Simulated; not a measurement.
# revPBE/3-21G run of C2 (SMILES [C]#[C])

Aim: the vertical electron affinity of C2 at revPBE/3-21G, from 2 runs. 

The results are computed with an electronic-structure code.

64 further runs of the same task are left out: 24 that didn't finish, 40 set aside as unsound or not needed.

## (1) Starting point

C2 has 2 atoms, charge 0, and is taken as a singlet. As SMILES, `[C]#[C]`. The shape is that of a PBE0-D4/def2-TZVP optimisation.

Bond lengths: C1–C2 1.246 Å.

## (2) The energy at revPBE/3-21G

The input, job.yaml:

```yaml
crystal:
  periodic: [false, false, false]
  atoms:
    - {symbol: C, position_ang: [0.000000, -0.000000, -0.042700]}
    - {symbol: C, position_ang: [-0.000000, 0.000000, 1.203460]}
basis:
  gaussian:
    orbitals: 3-21G.json
accuracy: high
hamiltonian:
  xc: {name: revPBE}
```

The basis set 3-21G is read from a file made from the Basis Set Exchange's data (not shown).

The run is started by

```sh
dft run job.yaml --threads 1 --pin off --max-ram 3480MiB --events-out events.jsonl --progress --plain --runs-dir runs
```

The program printed:

```text
Warning: RAYON_NUM_THREADS=1 ignored (pool sized by the plan → 1); use --threads N
Functional definition: revPBE
  name "revPBE"
  parameter kappa = 1.245
  parameter beta = 0.06672455060314922
  exchange = pbe_x(kappa = kappa, mu = beta*pi^2/3)
  correlation = pbe_c(beta = beta)
389 factors; integrals over basis functions are off by at most 4.4e-9 eV
mean field evaluation 1: about -2052.6569 eV, gradient 1.5e1 eV
mean field evaluation 2: about -2052.9950 eV, gradient 1.1e1 eV
mean field evaluation 4: about -2053.3596 eV, gradient 4.7e-2 eV
mean field evaluation 8: about -2053.3612 eV, gradient 2.1e-2 eV
mean field evaluation 16: about -2053.3612 eV, gradient 4.3e-8 eV
mean field -2053.36117205 eV, -75.4596312548 hartree, gradient 1.6e-8 eV, S^2 0.000000; 0 other end points of the search recorded, 0 dependent functions left out
reference -2053.36117343 eV, -75.4596313053 hartree; 6, 6 occupied and 12, 12 virtual orbitals, 389 factors
Total energy: -2053.36117343 eV, -75.4596313053 hartree
```

Wall time 0.4 s (1 thread of Arm Neoverse V1, shared host).

## (3) The doublet anion at the same level

The input, run.yaml:

```yaml
crystal:
  periodic: [false, false, false]
  atoms:
    - {symbol: C, position_ang: [0.000000, -0.000000, -0.042700]}
    - {symbol: C, position_ang: [-0.000000, 0.000000, 1.203460]}
basis:
  gaussian:
    orbitals: 3-21G.json
total_charge: -1
magnetization:
  spin_polarized: true
  initial_magnetization: 1
hamiltonian:
  xc: {name: revPBE}
accuracy: high
```

The basis set 3-21G is read from a file made from the Basis Set Exchange's data (not shown).

The run is started by

```sh
dft run run.yaml --threads 1 --pin off --max-ram 3480MiB --events-out events.jsonl --progress --plain --runs-dir runs
```

The program printed:

```text
Warning: RAYON_NUM_THREADS=1 ignored (pool sized by the plan → 1); use --threads N
Functional definition: revPBE
  name "revPBE"
  parameter kappa = 1.245
  parameter beta = 0.06672455060314922
  exchange = pbe_x(kappa = kappa, mu = beta*pi^2/3)
  correlation = pbe_c(beta = beta)
389 factors; integrals over basis functions are off by at most 4.4e-9 eV
mean field evaluation 1: about -2056.3487 eV, gradient 2.4e0 eV
mean field evaluation 2: about -2056.3777 eV, gradient 1.3e0 eV
mean field evaluation 4: about -2056.3889 eV, gradient 2.2e-1 eV
mean field evaluation 8: about -2056.3892 eV, gradient 4.5e-3 eV
mean field evaluation 16: about -2054.9147 eV, gradient 3.4e0 eV
mean field -2056.38917330 eV, -75.5709082482 hartree, gradient 3.3e-8 eV, S^2 0.751317; 1 other end points of the search recorded, 0 dependent functions left out
reference -2056.38917490 eV, -75.5709083068 hartree; 7, 6 occupied and 11, 12 virtual orbitals, 389 factors
Total energy: -2056.38917490 eV, -75.5709083068 hartree
```

Wall time 0.6 s (1 thread of Arm Neoverse V1, shared host).

## (4) Results

At revPBE/3-21G:

| quantity | value |
| --- | --- |
| singlet C2: total energy | -75.45963 Eh |
| doublet anion: total energy | -75.57091 Eh |
| doublet anion: ⟨S²⟩ | 0.751 |
| vertical electron affinity (to the doublet anion) | 3.028 eV |

In words: At fixed nuclei the extra electron is bound by 3.03 eV (70 kcal/mol).
